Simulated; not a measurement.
A made-up structure of CHOS2 (charge +1), closed shell:

```
5
angstrom
O 0.9173 -1.2052 1.5555
C 0.8980 -0.5434 0.6477
S 0.8704 0.4184 -0.6950
S -1.1349 0.1197 -1.0945
H 0.9830 -1.6784 2.3997
```

It is relaxed with PBE-D4/def2-SVP and then PBE0-D4/def2-TZVP. Atoms count as bonded within 1.22 times the sum of their covalent radii (H–H: 0.88 Å). The end point is not checked to be a true minimum.

**Question.** Does its bonding change? (A judgement: the text doesn't fix the answer.)

**Answer.** The calculation gives: Yes. Formed: C2–S4; broken: none.

Where it ends: The first stage lowers the energy by 3.29 eV in 13 steps. It ends as CHOS₂ ([OH][C]1[S][S]1), total charge +1:
```
5
angstrom
O 0.4053 -1.2810 1.5136
C 0.3632 -0.5657 0.4761
S 1.2967 0.4323 -0.4930
S -0.8033 -0.1716 -0.6451
H 1.2717 -1.3030 1.9619
```

Labels in which every atom is bracketed show which atoms are joined, not bond orders.

For scale, one of the runs: PBE0-D4/def2-TZVP relaxation, 142 basis functions, launched by `dft run in.yaml --threads 2 --pin off --events-out ev --progress --plain --max-ram 4352MiB`. The run took about 14 s on 2 CPU threads of an Arm Neoverse V2 (shared host).
